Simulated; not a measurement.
# C2H6Al (SMILES [CH3][Al][CH3]) at UB3LYP/6-31G(d) (spherical functions)

What is the vertical electron affinity of C2H6Al at UB3LYP/6-31G* (spherical functions)? 

Program for the calculation: unnamed code.

27 further runs of the same task are left out: 27 set aside as unsound or not needed.

### 1 The molecule

The species is C2H6Al (9 atoms), meant as a doublet with charge 0. As SMILES, `[CH3][Al][CH3]`. The coordinates come from a PBE0-D4/def2-TZVP relaxation.

Bond lengths: C1–Al2 1.972 Å, Al2–C3 1.969 Å, C1–H4 1.095 Å, C1–H5 1.095 Å, C1–H6 1.095 Å, C3–H7 1.097 Å, C3–H8 1.097 Å, C3–H9 1.091 Å. Some angles: C1–Al2–C3 118.6°, Al2–C1–H4 111.5°, Al2–C1–H5 111.1°, Al2–C1–H6 111.0°, Al2–C3–H7 109.3°, Al2–C3–H8 109.4°, Al2–C3–H9 114.5°, H4–C1–H5 108.3°, H4–C1–H6 108.2°, H5–C1–H6 106.6°.

### 2 A single-point energy at UB3LYP/6-31G(d) (spherical functions)

Contents of in.yaml:

```yaml
crystal:
  periodic: [false, false, false]
  atoms:
    - symbol: C
      position_ang: [-0.810700, 1.130600, -0.941500]
    - symbol: Al
      position_ang: [0.731000, 0.705500, 0.211900]
    - symbol: C
      position_ang: [0.877300, -1.111400, 0.957800]
    - symbol: H
      position_ang: [-1.467800, 0.264500, -1.069000]
    - symbol: H
      position_ang: [-0.481900, 1.460900, -1.931900]
    - symbol: H
      position_ang: [-1.401500, 1.950000, -0.519700]
    - symbol: H
      position_ang: [0.915300, -1.838200, 0.137400]
    - symbol: H
      position_ang: [-0.021800, -1.337900, 1.543500]
    - symbol: H
      position_ang: [1.748700, -1.270300, 1.594400]
basis:
  gaussian:
    orbitals: 6-31G_st_-spherical.json
hamiltonian:
  xc: {name: B3LYP}
magnetization:
  spin_polarized: true
  initial_magnetization: 1
accuracy: high
output: {orbitals: {seedname: orbitals}}
```

The basis set 6-31G* is read from a file made from the Basis Set Exchange's data (not shown).

Run with:

```console
dft run in.yaml --threads 1 --pin off --max-ram 3480MiB --events-out events.jsonl --progress --plain --runs-dir runs
```

Log:

```text
Warning: RAYON_NUM_THREADS=1 ignored (pool sized by the plan → 1); use --threads N
Functional definition: B3LYP
  name "B3LYP"
  parameter a0 = 0.2
  parameter ax = 0.72
  parameter ac = 0.81
  exchange = (1 - a0 - ax)*slater_x + ax*b88_x + a0*exact_x
  correlation = (1 - ac)*vwn_rpa_c + ac*lyp_c
1384 factors; integrals over basis functions are off by at most 3.6e-9 eV
mean field evaluation 1: about -8757.7811 eV, gradient 4.5e1 eV
mean field evaluation 2: about -8750.5740 eV, gradient 5.4e1 eV
mean field evaluation 4: about -8767.8926 eV, gradient 7.7e-1 eV
mean field evaluation 8: about -8768.0283 eV, gradient 1.5e-1 eV
mean field evaluation 16: about -8768.0284 eV, gradient 2.9e-5 eV
mean field -8768.02842472 eV, -322.2191014253 hartree, gradient 5.2e-8 eV, S^2 0.751265; 0 other end points of the search recorded, 0 dependent functions left out
reference -8768.02846357 eV, -322.2191028531 hartree; 16, 15 occupied and 42, 43 virtual orbitals, 1384 factors
Total energy: -8768.02846357 eV, -322.2191028531 hartree
```

Wall time 7.8 s (1 thread of Arm Neoverse V2, shared host); peak memory 0.25 GiB.

### 3 The singlet anion

Contents of job.yaml:

```yaml
crystal:
  periodic: [false, false, false]
  atoms:
    - {symbol: C, position_ang: [-0.810700, 1.130600, -0.941500]}
    - {symbol: Al, position_ang: [0.731000, 0.705500, 0.211900]}
    - {symbol: C, position_ang: [0.877300, -1.111400, 0.957800]}
    - {symbol: H, position_ang: [-1.467800, 0.264500, -1.069000]}
    - {symbol: H, position_ang: [-0.481900, 1.460900, -1.931900]}
    - {symbol: H, position_ang: [-1.401500, 1.950000, -0.519700]}
    - {symbol: H, position_ang: [0.915300, -1.838200, 0.137400]}
    - {symbol: H, position_ang: [-0.021800, -1.337900, 1.543500]}
    - {symbol: H, position_ang: [1.748700, -1.270300, 1.594400]}
basis:
  gaussian:
    orbitals: 6-31G_st_-spherical.json
total_charge: -1
magnetization:
  spin_polarized: false
  initial_magnetization: 0
hamiltonian:
  xc: {name: B3LYP}
accuracy: high
output:
  orbitals: {seedname: orbitals}
```

The basis set 6-31G* is read from a file made from the Basis Set Exchange's data (not shown).

Run with:

```console
dft run job.yaml --threads 1 --pin off --max-ram 3480MiB --events-out events.jsonl --progress --plain --runs-dir runs
```

Log:

```text
Warning: RAYON_NUM_THREADS=1 ignored (pool sized by the plan → 1); use --threads N
Functional definition: B3LYP
  name "B3LYP"
  parameter a0 = 0.2
  parameter ax = 0.72
  parameter ac = 0.81
  exchange = (1 - a0 - ax)*slater_x + ax*b88_x + a0*exact_x
  correlation = (1 - ac)*vwn_rpa_c + ac*lyp_c
1387 factors; integrals over basis functions are off by at most 3.5e-9 eV
mean field evaluation 1: about -8763.9398 eV, gradient 4.0e1 eV
mean field evaluation 2: about -8761.7206 eV, gradient 4.8e1 eV
mean field evaluation 4: about -8767.9399 eV, gradient 4.9e-1 eV
mean field evaluation 8: about -8767.9316 eV, gradient 2.2e-2 eV
mean field evaluation 16: about -8767.9316 eV, gradient 1.1e-6 eV
mean field -8767.93158767 eV, -322.2155427294 hartree, gradient 6.3e-8 eV, S^2 0.000000; 0 other end points of the search recorded, 0 dependent functions left out
reference -8767.93162791 eV, -322.2155442083 hartree; 16, 16 occupied and 42, 42 virtual orbitals, 1387 factors
Total energy: -8767.93162791 eV, -322.2155442083 hartree
```

It took 3.9 s on 1 thread of Arm Neoverse V2, shared host; peak memory 0.17 GiB.

### 4 What came out

At UB3LYP/6-31G* (spherical functions):

| quantity | value |
| --- | --- |
| doublet C2H6Al: total energy | -322.21910 Eh |
| doublet C2H6Al: HOMO energy (highest over α and β) | -4.56 eV |
| doublet C2H6Al: LUMO energy (lowest over α and β) | -1.90 eV |
| doublet C2H6Al: ⟨S²⟩ | 0.751 |
| singlet anion: total energy | -322.21554 Eh |
| singlet anion: HOMO energy | 2.18 eV |
| singlet anion: LUMO energy | 4.34 eV |
| singlet anion: HOMO–LUMO gap (to an unbound level, set by the basis) | 2.15 eV |
| vertical electron affinity (to the singlet anion) | -0.097 eV |

In words: The anion lies 0.10 eV (2.2 kcal/mol) above the neutral: the electron isn't bound at this level, and such a value depends on the basis. Without diffuse functions anions come out too high. The HOMO (singlet anion) lies at positive energy, 2.18 eV; only total energies tell whether the electron is bound.
